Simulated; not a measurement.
Related cells compared by their volume per atom.

Cell A: K2PtH4 (I4/mmm), 7 atoms in the cell; this is a cell from a database of computed structures that this text hasn't matched to a measured one, k-point mesh 8×8×8 on the run's own vectors.
```yaml
crystal:
  lattice:
    - [2.91419, 2.91419, -3.90095]
    - [-2.91419, 2.91419, 3.90095]
    - [2.91419, -2.91419, 3.90095]
  atoms:
    - { symbol: K, position: [0.50000, 0.25000, 0.75000] }
    - { symbol: K, position: [0.50000, 0.75000, 0.25000] }
    - { symbol: H, position: [0.00000, 0.20132, 0.79868] }
    - { symbol: H, position: [0.00000, 0.79868, 0.20132] }
    - { symbol: H, position: [0.40264, 0.20132, 0.20132] }
    - { symbol: H, position: [0.59736, 0.79868, 0.79868] }
    - { symbol: Pt, position: [0.00000, 0.00000, 0.00000] }
```

Cell B: K2PtH4 (P4₂/mnm), 14 atoms in the cell; this is a cell from a database of computed structures that this text hasn't matched to a measured one, k-point mesh 6×6×4 on the run's own vectors.
```
CELL_PARAMETERS angstrom
      5.65501     0.00000     0.00000
      0.00000     5.65501     0.00000
      0.00000     0.00000     8.22852
ATOMIC_POSITIONS crystal
  K  0.50000 0.00000 0.25000
  K  0.50000 0.00000 0.75000
  K  0.00000 0.50000 0.25000
  K  0.00000 0.50000 0.75000
  H  0.20754 0.20754 0.00000
  H  0.79246 0.79246 0.00000
  H  0.29246 0.70754 0.50000
  H  0.70754 0.29246 0.50000
  H  0.00000 0.00000 0.20160
  H  0.00000 0.00000 0.79840
  H  0.50000 0.50000 0.70160
  H  0.50000 0.50000 0.29840
  Pt 0.00000 0.00000 0.00000
  Pt 0.50000 0.50000 0.50000
```

Plane-wave PAW calculations with the program, its default PAW set. Each column's cells are at rest at that level. The structures are the rest points that the relaxations reached, not proven lowest. The meshes named are those of the closing points.

Values (Å³):

```
cell    PBE  r2SCAN (own geometry)
----  -----  ---------------------
A     18.93                  18.17
B     18.80                  18.05
```

With PBE the value of A exceeds that of B by 0.13 Å³. With r2SCAN (own geometry) the value of A exceeds that of B by 0.12 Å³.
